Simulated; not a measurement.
Born–Oppenheimer molecular dynamics of CH₅ClMg (8 atoms, charge 0, multiplicity 1). It starts at the highest image of a converged band. Of that band: Neighbouring images differ by up to 1.3 eV, so the band resolves the path poorly. A vibrational analysis at the climbing image gives one clearly imaginary mode, 885i cm⁻¹: a first-order saddle point.

All numbers below come from RKS PBE0-D4/def2-SVP.

```
ensemble                      : NVE (velocity Verlet)
time step                     : 0.5 fs
steps asked                   : 200
starting velocities drawn for : 300 K
seed                          : 5738
```

First frame:

```xyz
8
Properties=species:S:1:pos:R:3
Mg -0.917 -0.009 -0.757
H 0.007 -1.656 -0.084
Cl -2.614 0.288 -2.140
H 0.570 -1.150 0.410
C 0.817 0.465 0.699
H 1.278 1.365 1.127
H -0.191 0.308 1.124
H 1.049 0.388 -0.379
```

Problem. How far do the bonds stretch over the last three quarters of this one trajectory? (Pairs bonded in most of those frames.)

Solution. 
```
   bond  mean (Å)  spread (Å)  shortest  longest
Mg1–Cl3     2.218       0.015      2.18     2.24
 Mg1–C5     2.072       0.069      1.98     2.23
  H2–H4     0.764       0.029      0.72     0.81
  C5–H6     1.131       0.041      1.06     1.22
  C5–H7     1.128       0.055      1.03     1.23
  C5–H8     1.131       0.061      1.02     1.24
```

Mean temperature of the second half: 1832 K. The conserved energy stayed within 0.55 meV per atom of its start (net change 0.083 meV per atom), so the integration is sound. The system heated up, since it started high on the potential surface and ran downhill. A run of 0.1 ps of so small a system gives no equilibrium averages. The orbitals stay closed-shell, which can raise the energy where a bond breaks towards radicals; this wasn't checked here.

Run time: 3.9 min on 2 threads of Arm Neoverse V2 (shared host), peak memory 0.13 GiB.
